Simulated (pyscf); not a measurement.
Structures and frequencies: ωB97X-D3(BJ)/def2-SVP in PySCF.

Problem. For HB=O + H₂ → H₂B–OH, an addition across a multiple bond or ene-type step (singlet surface; H–H broken, B–H, H–O formed), PBE/def2-TZVP gives ΔE‡ = 37.8 kcal/mol and ΔE = -14.3 kcal/mol (zero: the separated reactants). In which direction and how far do PBE0-D3(BJ)/def2-TZVP, M06-2X/def2-TZVP, ωB97M-D3(BJ)/def2-TZVP move these?

Solution. PBE0-D3(BJ): ΔE‡ = 39.2 kcal/mol, ΔE = -18.8 kcal/mol; M06-2X: ΔE‡ = 45.4 kcal/mol, ΔE = -16.8 kcal/mol; ωB97M-D3(BJ): ΔE‡ = 44.5 kcal/mol, ΔE = -15.3 kcal/mol. PBE's barrier lies under all of them, by 1.4 to 7.6 kcal/mol. Its reaction energy lies over all of them, by 0.9 to 4.5 kcal/mol. At the saddle there is also a short B–H contact that neither side keeps. One saddle was located; it need not be the lowest between these sides.
